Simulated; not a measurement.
# doublet HNO− at 6 levels

We compute a comparison of 6 runs (U-r2SCAN0/STO-3G, UB2PLYP/STO-3G, UBLYP/STO-3G, USVWN5/STO-3G, UCCSD(T)/STO-3G, FCI/STO-3G) of doublet HNO−. 

The calculation is run with an electronic-structure code.

## Step 1: The system as given

HNO−: 3 atoms, total charge -1, spin state doublet. As SMILES of the parent species, `N=O`. The coordinates come from a PBE0-D4/def2-TZVP relaxation. That shape belongs to the parent species and isn't relaxed for this state.

Bond lengths: N1–O2 1.190 Å, N1–H3 1.063 Å. Angles: O2–N1–H3 108.9°.

## Step 2: A single-point energy at U-r2SCAN0/STO-3G (run 1)

molecule.yaml

```yaml
crystal:
  periodic: [false, false, false]
  atoms:
    - {symbol: "N", position_ang: [-0.283700, 0.312790, -0.117160]}
    - {symbol: O, position_ang: [0.755300, 0.397200, 0.456500]}
    - {symbol: H, position_ang: [-0.471600, -0.709980, -0.339350]}
basis:
  gaussian:
    orbitals: STO-3G
total_charge: -1
magnetization:
  spin_polarized: true
  initial_magnetization: 1
hamiltonian:
  xc: {name: r2SCAN0}
accuracy: high
```

Command:

```sh
dft run molecule.yaml --threads 1 --pin off --max-ram 3480MiB --events-out events.jsonl --progress --plain --runs-dir runs
```

Log:

```text
Warning: RAYON_NUM_THREADS=1 ignored (pool sized by the plan → 1); use --threads N
Functional definition: r2SCAN0
  name "r2SCAN0"
  parameter a = 0.25
  parameter k0 = 0.174
  parameter k1 = 0.065
  parameter a1 = 4.9479
  exchange = (1 - a)*r2scan_x(k0 = k0, k1 = k1, a1 = a1) + a*exact_x
  correlation = r2scan_c
168 factors; integrals over basis functions are off by at most 3.7e-8 eV
mean field evaluation 1: about -3494.7252 eV, gradient 5.3e0 eV
mean field evaluation 2: about -3494.8874 eV, gradient 1.5e0 eV
mean field evaluation 4: about -3494.9035 eV, gradient 1.6e-1 eV
mean field evaluation 8: about -3494.9202 eV, gradient 8.1e-4 eV
mean field evaluation 16: about -3494.9202 eV, gradient 4.5e-8 eV
mean field -3494.92016651 eV, -128.4359471773 hartree, gradient 4.5e-8 eV, S^2 0.750926; 0 other end points of the search recorded, 0 dependent functions left out
reference -3494.92016682 eV, -128.4359471887 hartree; 9, 8 occupied and 2, 3 virtual orbitals, 168 factors
Total energy: -3494.92016682 eV, -128.4359471887 hartree
```

Run time: 1.4 s. Hardware: 1 thread of AMD EPYC 7R43 (Zen 3), shared host; peak memory 0.17 GiB.

## Step 3: The energy at UB2PLYP/STO-3G (run 2)

input.yaml

```yaml
crystal:
  periodic: [false, false, false]
  atoms:
    - symbol: N
      position_ang: [-0.283700, 0.312790, -0.117160]
    - symbol: O
      position_ang: [0.755300, 0.397200, 0.456500]
    - symbol: H
      position_ang: [-0.471600, -0.709980, -0.339350]
basis:
  gaussian: {orbitals: STO-3G}
total_charge: -1
magnetization: {spin_polarized: true, initial_magnetization: 1}
hamiltonian: {xc: {name: B2PLYP}}
correlation: {frozen_orbitals: {H: 0, "N": 1, O: 1}}
accuracy: high
```

Command:

```sh
dft run input.yaml --threads 1 --pin off --max-ram 3480MiB --events-out events.jsonl --progress --plain --runs-dir runs
```

Log, cut to the lines that bear on the results:

```text
Warning: RAYON_NUM_THREADS=1 ignored (pool sized by the plan → 1); use --threads N
Functional definition: B2PLYP
  name "B2PLYP"
[...]
168 factors; integrals over basis functions are off by at most 3.7e-8 eV
[...]
mean field -3490.55987219 eV, -128.2757093166 hartree, gradient 2.3e-8 eV, S^2 0.751029; 0 other end points of the search recorded, 0 dependent functions left out
2 core orbitals not correlated: weight in the atoms' cores, before any rotation towards them, 1.000 or more for the frozen orbitals, at most 0.000 for the correlated occupied ones
reference -3490.55988286 eV, -128.2757097088 hartree; 7, 6 occupied and 2, 3 virtual orbitals, 168 factors
second order -2.08532419 eV of doubles, -0.00000000 eV of singles
Total energy: -3491.12292039 eV, -128.2964009564 hartree
```

It took 0.65 s on 1 thread of AMD EPYC 7R43 (Zen 3), shared host; peak memory 0.12 GiB.

Runs 3 to 5 aren't shown in full; the table further down has their settings and results.

## Step 4: The energy at FCI/STO-3G (run 6)

run.yaml

```yaml
crystal:
  periodic: [false, false, false]
  atoms:
    - {symbol: N, position_ang: [-0.283700, 0.312790, -0.117160]}
    - {symbol: O, position_ang: [0.755300, 0.397200, 0.456500]}
    - {symbol: H, position_ang: [-0.471600, -0.709980, -0.339350]}
basis:
  gaussian:
    orbitals: STO-3G
total_charge: -1
magnetization:
  spin_polarized: true
  initial_magnetization: 1
correlation:
  method: fci
  frozen_orbitals: {H: 0, "N": 1, O: 1}
accuracy: high
```

Command:

```sh
dft run run.yaml --threads 1 --pin off --max-ram 3480MiB --events-out events.jsonl --progress --plain --runs-dir runs
```

Log:

```text
Warning: RAYON_NUM_THREADS=1 ignored (pool sized by the plan → 1); use --threads N
Functional definition: HF
  name "HF"
  exchange = exact_x
  correlation = 0
168 factors; integrals over basis functions are off by at most 3.7e-8 eV
mean field evaluation 1: about -3478.5958 eV, gradient 6.7e0 eV
mean field evaluation 2: about -3478.7263 eV, gradient 6.7e0 eV
mean field evaluation 4: about -3479.0528 eV, gradient 8.6e-1 eV
mean field evaluation 8: about -3479.0766 eV, gradient 7.7e-5 eV
mean field evaluation 16: about -3479.0761 eV, gradient 2.1e-8 eV
mean field -3479.07608358 eV, -127.8536878693 hartree, gradient 2.1e-8 eV, S^2 0.751965; 0 other end points of the search recorded, 0 dependent functions left out
2 core orbitals not correlated: weight in the atoms' cores, before any rotation towards them, 1.000 or more for the frozen orbitals, at most 0.000 for the correlated occupied ones
reference -3479.05422767 eV, -127.8528846790 hartree; 7, 6 occupied and 2, 3 virtual orbitals, 168 factors
state -3481.17455380 eV, -127.9308052273 hartree
Total energy: -3481.17455380 eV, -127.9308052273 hartree
```

Run time: 0.22 s. Hardware: 1 thread of AMD EPYC 7R43 (Zen 3), shared host.

## Step 5: The series

```
run             level  frozen core orbitals  energy (Eh)   ⟨S²⟩  wall time
  1  U-r2SCAN0/STO-3G                     –  -128.435947  0.751      1.4 s
  2    UB2PLYP/STO-3G                     2  -128.296401  0.751     0.65 s
  3      UBLYP/STO-3G                     –  -128.427633  0.750     0.58 s
  4     USVWN5/STO-3G                     –  -127.469349  0.750     0.38 s
  5   UCCSD(T)/STO-3G                     2  -127.930379  0.752     0.18 s
  6        FCI/STO-3G                     2  -127.930805      –     0.22 s
```

## Step 6: Outcome

| quantity | value |
| --- | --- |
| run 6: total energy | -127.93081 Eh |
| run 6: correlation energy (2 core orbitals frozen) | -77.9 mEh |

Against full CI in this basis: UCCSD(T) +0.4 mEh. Totals of different functionals can't be ranked against each other. In runs 1, 2, 3, 4, 5, 6 the basis is minimal, so dipoles, gaps and forces are rough. All runs together took 3.5 s, the longest 1.4 s.
